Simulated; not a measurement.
System: bcc Zr (high-temperature phase). Method: PBE-D3(BJ) (plane waves, PAW).

Settings: plane-wave cutoff 500 eV, scalar-relativistic PAW data made under PBE.

Computed at the level's own relaxed cell.

Problem. Give the computed equilibrium volume per atom and lattice parameter a.

Solution. 
equilibrium volume per atom: 21.86 Å³/atom
lattice parameter a: 3.523 Å

Note: symmetry holds this phase in the static calculation, where it need not be a minimum; held by symmetry at 0 K, a high-temperature phase can be a saddle point; the volume lies 8 % below that of the published cell.

The computed numbers hold no vibrational or temperature effects.

The result took about 30 core-seconds (a rough figure).
